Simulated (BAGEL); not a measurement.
# C2H4 (SMILES C=C) at B3LYP/6-31G(d) (density fitting with qzvpp-jkfit, spherical functions)

Aim: the energy change on altering one bond length of C2H4 at B3LYP/6-31G* (density fitting with qzvpp-jkfit, spherical functions), from 2 runs. 

The results are computed with BAGEL 1.2.2.

## (1) The system as given

C2H4 has 6 atoms, charge 0, and is taken as a singlet. SMILES: `C=C`. Geometry: relaxed at GFN2-xTB.

Bond lengths: C1–C2 1.316 Å, C1–H3 1.078 Å, C1–H4 1.078 Å, C2–H5 1.078 Å, C2–H6 1.078 Å. Angles: C1–C2–H5 122.0°, C1–C2–H6 122.0°, C2–C1–H3 122.0°, C2–C1–H4 122.0°, H5–C2–H6 116.0°, H3–C1–H4 116.0°.

## (2) A single-point energy at B3LYP/6-31G(d) (density fitting with qzvpp-jkfit, spherical functions)

calc.json reads:

```json
{ "bagel" : [

{
  "title" : "molecule",
  "basis" : "6-31gs.json",
  "df_basis" : "qzvpp-jkfit",
  "angstrom" : true,
  "geometry" : [
    { "atom" : "C", "xyz" : [      -0.086880,      -0.636790,      -0.142220 ] },
    { "atom" : "C", "xyz" : [       0.086650,       0.636720,       0.142160 ] },
    { "atom" : "H", "xyz" : [       0.031180,      -1.409010,       0.600400 ] },
    { "atom" : "H", "xyz" : [      -0.356240,      -0.969850,      -1.131230 ] },
    { "atom" : "H", "xyz" : [      -0.029250,       1.409080,      -0.600620 ] },
    { "atom" : "H", "xyz" : [       0.354540,       0.969850,       1.131520 ] }
  ]
},

{
  "title" : "ks",
  "xc_func" : "b3lyp"
},

{
  "title" : "print",
  "file" : "orbitals.molden",
  "orbitals" : true
}

]}
```

The basis set 6-31G* is read from a file made from the Basis Set Exchange's data (not shown).

Run with:

```console
$ BAGEL_NUM_THREADS=1 BAGEL calc.json > calc.out
```

Log:

```text
* using 1 threads per process

  ===============================================================
  ===============================================================

  *** Geometry ***

  { "atom" : "C", "xyz" : [     -0.164179,     -1.203359,     -0.268757 ] },
  { "atom" : "C", "xyz" : [      0.163745,      1.203226,      0.268643 ] },
  { "atom" : "H", "xyz" : [      0.058922,     -2.662643,      1.134592 ] },
  { "atom" : "H", "xyz" : [     -0.673196,     -1.832751,     -2.137715 ] },
  { "atom" : "H", "xyz" : [     -0.055274,      2.662775,     -1.135007 ] },
  { "atom" : "H", "xyz" : [      0.669984,      1.832751,      2.138263 ] },

  Number of auxiliary basis functions:      222

  Since a DF basis is specified, we compute 2- and 3-index integrals:
    o Being stored without compression. Storage requirement is 0.002 GB

  Number of basis functions:       36
  Number of electrons      :       16

    * METHOD: MOLECULE                             0.03

  *** Kohn-Sham DFT ***

    * Removing 9055 points whose weight is below 1.00e-10
    * Grid points: 80381

  === Nuclear Repulsion ===
    33.6658493867

       - DIIS with orbital gradients will be used.

  === KS iteration (b3lyp / 6-31gs.json) ===
      0        -65.01454651          0.23009562           0.07
      1        -70.10586747          0.14471225           0.06
      2        -73.68523445          0.20181054           0.05
      3        -77.72016394          0.09255645           0.05
      4        -78.41264523          0.04667500           0.05
      5        -78.58024743          0.00671656           0.05
      6        -78.58497789          0.00196233           0.05
      7        -78.58532944          0.00013392           0.05
      8        -78.58533041          0.00008560           0.05
      9        -78.58533110          0.00000209           0.05
     10        -78.58533110          0.00000009           0.05
     11        -78.58533110          0.00000001           0.05
     12        -78.58533110          0.00000000           0.05
    * SCF iteration converged.

    * Permanent dipole moment:
           (   -0.000158,    -0.000020,     0.000014) a.u.

    * METHOD: KS                                   0.88

    * METHOD: PRINT                                0.00

  ===============================================================
```

Wall time 1 s (1 thread of Arm Neoverse V2, shared host); peak memory 0.15 GiB.

## (3) The distorted shape at the same level

input.json reads:

```json
{ "bagel" : [

{
  "title" : "molecule",
  "basis" : "6-31gs.json",
  "df_basis" : "qzvpp-jkfit",
  "angstrom" : true,
  "geometry" : [
    { "atom" : "C", "xyz" : [   -0.052106,   -0.868523,    0.080638 ] },
    { "atom" : "C", "xyz" : [    0.121424,    0.404987,    0.365018 ] },
    { "atom" : "H", "xyz" : [    0.065954,   -1.640743,    0.823258 ] },
    { "atom" : "H", "xyz" : [   -0.321466,   -1.201583,   -0.908372 ] },
    { "atom" : "H", "xyz" : [   -0.029250,    1.409080,   -0.600620 ] },
    { "atom" : "H", "xyz" : [    0.389314,    0.738117,    1.354378 ] }
  ]
},
{ "title" : "ks", "xc_func" : "b3lyp", "charge" : 0 },
{ "title" : "print", "file" : "orbitals.molden", "orbitals" : true }

]}
```

The basis set 6-31G* is read from a file made from the Basis Set Exchange's data (not shown).

Run with:

```console
$ BAGEL_NUM_THREADS=1 BAGEL input.json > input.out
```

Log:

```text
* using 1 threads per process

  ===============================================================
  ===============================================================

  *** Geometry ***

  { "atom" : "C", "xyz" : [     -0.098466,     -1.641271,      0.152384 ] },
  { "atom" : "C", "xyz" : [      0.229458,      0.765315,      0.689784 ] },
  { "atom" : "H", "xyz" : [      0.124635,     -3.100555,      1.555732 ] },
  { "atom" : "H", "xyz" : [     -0.607483,     -2.270663,     -1.716574 ] },
  { "atom" : "H", "xyz" : [     -0.055274,      2.662775,     -1.135007 ] },
  { "atom" : "H", "xyz" : [      0.735697,      1.394839,      2.559403 ] },

  Number of auxiliary basis functions:      222

  Since a DF basis is specified, we compute 2- and 3-index integrals:
    o Being stored without compression. Storage requirement is 0.002 GB

  Number of basis functions:       36
  Number of electrons      :       16

    * METHOD: MOLECULE                             0.03

  *** Kohn-Sham DFT ***

    * Removing 8684 points whose weight is below 1.00e-10
    * Grid points: 80752

  === Nuclear Repulsion ===
    32.7384147282

       - DIIS with orbital gradients will be used.

  === KS iteration (b3lyp / 6-31gs.json) ===
      0        -64.92246681          0.22804401           0.07
      1        -69.99100049          0.14048175           0.06
      2        -73.21306741          0.20177118           0.05
      3        -77.46454805          0.10117566           0.05
      4        -78.22124323          0.06277757           0.05
      5        -78.50411868          0.02114051           0.05
      6        -78.53345594          0.01294469           0.05
      7        -78.54868354          0.00199017           0.05
      8        -78.54905752          0.00007593           0.05
      9        -78.54905808          0.00001121           0.05
     10        -78.54905809          0.00000123           0.05
     11        -78.54905809          0.00000037           0.05
     12        -78.54905809          0.00000005           0.05
     13        -78.54905809          0.00000002           0.05
     14        -78.54905809          0.00000000           0.05
    * SCF iteration converged.

    * Permanent dipole moment:
           (   -0.008599,     0.093768,    -0.066529) a.u.

    * METHOD: KS                                   0.99

    * METHOD: PRINT                                0.00

  ===============================================================
```

Wall time 1.1 s (1 thread of Arm Neoverse V2, shared host); peak memory 0.15 GiB.

## (4) Results

At B3LYP/6-31G* (density fitting with qzvpp-jkfit, spherical functions):

| quantity | value |
| --- | --- |
| first shape: total energy | -78.58533 Eh |
| first shape: dipole moment | 0.00 D |
| first shape: HOMO energy | -7.31 eV |
| first shape: LUMO energy | 0.60 eV |
| first shape: HOMO–LUMO gap | 7.91 eV |
| distorted shape: total energy | -78.54906 Eh |
| distorted shape: dipole moment | 0.29 D |
| distorted shape: HOMO energy | -7.41 eV |
| distorted shape: LUMO energy | 0.56 eV |
| distorted shape: HOMO–LUMO gap | 7.97 eV |
| energy change with the C2–H5 bond stretched from 1.078 to 1.401 Å | 0.987 eV |

With the C2–H5 bond stretched from 1.078 to 1.401 Å the energy rises by 0.99 eV (95.2 kJ/mol). The first shape isn't relaxed at this level, so the change isn't measured from a minimum.
